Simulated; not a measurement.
Voigt–Reuss–Hill shear modulus (GPa) of solids drawn from the class of carbides, at two levels: PBE (PAW), and PBEsol (plane waves, PAW).

| solid | PBE | PBEsol |
|---|---|---|
| hexagonal WC | 283 | 298 |
| rock-salt HfC | 181 | 190 |
| antifluorite Mg₂C (high-pressure phase) | 78.5 | 82.7 |
| rock-salt NbC | 203 | 215 |
| rock-salt ZrC | 162 | 171 |
| rock-salt TiC | 179 | 189 |
| rock-salt TaC | 219 | ? |

Question: Estimate the withheld PBEsol value from the other rows.

Answer: One way: carry over the typical ratio. The ratios PBEsol / PBE of the other rows, from smallest to largest: 1.050, 1.053, 1.054, 1.056, 1.056, 1.059; median 1.0550. Rock-salt TaC: 219 × 1.0550 = 231 GPa; the run gives 232 GPa. The ratios spread only from 1.050 to 1.059, so such an estimate comes close here. Rock-salt TaC lies near the upper end of that spread.

Over all 7 rows PBEsol is the larger in 7.

The program's runs of these crystals have no spin polarisation.

Spin–orbit coupling is left out, also for the solids with elements from indium on (hexagonal WC, rock-salt HfC, rock-salt TaC); its size isn't shown.

Each level is taken at its own relaxed cell. The program's density-functional and Hartree–Fock values are scalar-relativistic unless marked +SOC, with PAW data made under PBE.
